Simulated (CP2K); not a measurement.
# BH3O2 (SMILES OBO) at GFN1-xTB

Aim: the vertical ionisation energy of BH3O2 at GFN1-xTB, from 2 runs. 

Program for the calculation: CP2K 2026.2.

1 further run of the same task is left out (set aside as unsound or not needed).

### Step 1. The system as given

BH3O2 has 6 atoms, charge 0, and is taken as a singlet. SMILES: `OBO`. The coordinates come from a PBE0-D4/def2-TZVP relaxation. This is one conformer, not always the lowest.

Bond lengths: O1–B2 1.356 Å, B2–O3 1.356 Å, O1–H4 0.958 Å, B2–H5 1.204 Å, O3–H6 0.958 Å. Angles: O1–B2–O3 116.8°, O1–B2–H5 121.6°, O3–B2–H5 121.6°, B2–O1–H4 112.7°, B2–O3–H6 112.7°.

### Step 2. The energy at GFN1-xTB

molecule.xyz

```xyz
6

O     -1.176200    -0.524500    -0.251800
B      0.049500     0.028100    -0.072900
O      0.580600    -0.053800     1.172500
H     -1.494700    -0.433500    -1.150600
H      0.637800     0.565600    -0.976100
H      1.445200     0.354100     1.232800
```

molecule.inp

```
&GLOBAL
  PROJECT molecule
  RUN_TYPE ENERGY
  PRINT_LEVEL MEDIUM
&END GLOBAL

&FORCE_EVAL
  METHOD Quickstep
  &DFT
    &QS
      METHOD XTB
      EPS_DEFAULT 1.0E-10
      &XTB
        GFN_TYPE TBLITE
        &TBLITE
          METHOD GFN1
        &END TBLITE
        CHECK_ATOMIC_CHARGES F
      &END XTB
    &END QS
    &POISSON
      PERIODIC NONE
      POISSON_SOLVER ANALYTIC
    &END POISSON
    &SCF
      SCF_GUESS ATOMIC
      EPS_SCF 1.0E-06
      MAX_SCF 150
      ADDED_MOS 8
      &DIAGONALIZATION
        ALGORITHM STANDARD
      &END DIAGONALIZATION
      &MIXING
        METHOD DIRECT_P_MIXING
        ALPHA 0.4
      &END MIXING
      &SMEAR ON
        METHOD FERMI_DIRAC
        ELECTRONIC_TEMPERATURE [K] 300
      &END SMEAR
    &END SCF
    &PRINT
      &MOMENTS
        PERIODIC F
        REFERENCE COM
        MAX_MOMENT 1
      &END MOMENTS
      &MO ON
        ENERGIES T
        OCCUPATION_NUMBERS T
        NDIGITS 6
        &EACH
          QS_SCF 0
        &END EACH
        ADD_LAST NUMERIC
      &END MO
      &HIRSHFELD OFF
      &END HIRSHFELD
    &END PRINT
  &END DFT
  &SUBSYS
    &CELL
      ABC 18.9 17.1 18.4
      PERIODIC NONE
    &END CELL
    &TOPOLOGY
      COORD_FILE_NAME molecule.xyz
      COORD_FILE_FORMAT XYZ
      &CENTER_COORDINATES
      &END CENTER_COORDINATES
    &END TOPOLOGY
  &END SUBSYS
&END FORCE_EVAL
```

On the command line:

```sh
OMP_NUM_THREADS=1 cp2k.psmp -i molecule.inp > molecule.out 2>&1
```

Output:

```text
CP2K| version string:                                       CP2K version 2026.2
[...]
 GLOBAL| Method name                                                        CP2K
[...]
 GLOBAL| Run type                                                         ENERGY
[...]
                             - Atoms:                                          6
[...]
                             - Spherical basis functions:                     18
[...]
 Number of electrons:                                                         18
[...]
  *** SCF run converged in    11 steps ***
[...]
  Fermi energy:                                                -0.20605881139375
[...]
 TB_DIPOLE| Moment [Debye]          1.20989931       1.10528956      -1.85798326
 TB_DIPOLE| Derivative [a.u.]       0.00000000       0.00000000       0.00000000
[...]
 ENERGY| Total FORCE_EVAL ( QS ) energy [hartree]            -12.492210595139149
[...]
```

Run time: 0.28 s. Hardware: 1 thread of Arm Neoverse V1, shared host.

### Step 3. The doublet cation

molecule.xyz is that of step 2.

job.inp

```
&GLOBAL
  PROJECT job
  RUN_TYPE ENERGY
  PRINT_LEVEL MEDIUM
&END GLOBAL
&FORCE_EVAL
  METHOD Quickstep
  &DFT
    CHARGE 1
    MULTIPLICITY 2
    LSD T
    &QS
      METHOD XTB
      EPS_DEFAULT 1.0E-10
      &XTB
        GFN_TYPE TBLITE
        &TBLITE
          METHOD GFN1
        &END TBLITE
        CHECK_ATOMIC_CHARGES F
      &END XTB
    &END QS
    &POISSON
      PERIODIC NONE
      POISSON_SOLVER ANALYTIC
    &END POISSON
    &SCF
      SCF_GUESS ATOMIC
      EPS_SCF 1.0E-06
      MAX_SCF 150
      ADDED_MOS 8
      &DIAGONALIZATION
        ALGORITHM STANDARD
      &END DIAGONALIZATION
      &MIXING
        METHOD DIRECT_P_MIXING
        ALPHA 0.4
      &END MIXING
      &SMEAR ON
        METHOD FERMI_DIRAC
        ELECTRONIC_TEMPERATURE [K] 300
        FIXED_MAGNETIC_MOMENT 1.0
      &END SMEAR
    &END SCF
    &PRINT
      &MOMENTS
        PERIODIC F
        REFERENCE COM
        MAX_MOMENT 1
      &END MOMENTS
      &MO ON
        ENERGIES T
        OCCUPATION_NUMBERS T
        NDIGITS 6
        &EACH
          QS_SCF 0
        &END EACH
        ADD_LAST NUMERIC
      &END MO
      &HIRSHFELD OFF
      &END HIRSHFELD
    &END PRINT
  &END DFT
  &SUBSYS
    &CELL
      ABC 18.9 17.1 18.4
      PERIODIC NONE
    &END CELL
    &TOPOLOGY
      COORD_FILE_NAME molecule.xyz
      COORD_FILE_FORMAT XYZ
      &CENTER_COORDINATES
      &END CENTER_COORDINATES
    &END TOPOLOGY
  &END SUBSYS
&END FORCE_EVAL
```

On the command line:

```sh
OMP_NUM_THREADS=1 cp2k.psmp -i job.inp -o job.out
```

Output:

```text
CP2K| version string:                                       CP2K version 2026.2
[...]
 GLOBAL| Method name                                                        CP2K
[...]
 GLOBAL| Run type                                                         ENERGY
[...]
                             - Atoms:                                          6
[...]
                             - Spherical basis functions:                     18
[...]
 Number of electrons:                                                          9
[...]
  *** SCF run converged in    18 steps ***
[...]
  Fermi energy:                                                -0.64428439573473
[...]
 TB_DIPOLE| Moment [Debye]          2.87401803       2.62559643      -4.41287630
 TB_DIPOLE| Derivative [a.u.]       0.00000000       0.00000000       0.00000000
[...]
 ENERGY| Total FORCE_EVAL ( QS ) energy [hartree]            -11.891860999168227
[...]
```

Wall time 0.3 s (1 thread of Arm Neoverse V1, shared host).

### Step 4. Summary of results

At GFN1-xTB:

```
                                                quantity         value
                             singlet BH3O2: total energy  -12.49221 Eh
singlet BH3O2: dipole moment (from atomic charges alone)        2.48 D
                              singlet BH3O2: HOMO energy     -12.38 eV
                              singlet BH3O2: LUMO energy      -4.71 eV
                            singlet BH3O2: HOMO–LUMO gap       7.67 eV
                        singlet BH3O2: dispersion energy  -2.27 kJ/mol
                            doublet cation: total energy  -11.89186 Eh
      doublet cation: HOMO energy (highest over α and β)     -21.26 eV
       doublet cation: LUMO energy (lowest over α and β)     -20.30 eV
                       doublet cation: dispersion energy  -2.27 kJ/mol
      vertical ionisation energy (to the doublet cation)     16.336 eV
```

**Reading.** The vertical ionisation energy comes to 16.34 eV (377 kcal/mol). No empirical shift is applied, and without it xTB methods put this difference several eV too high. The dipole (singlet BH3O2) comes from point charges on the atoms alone, without atomic dipoles, so it is partial.
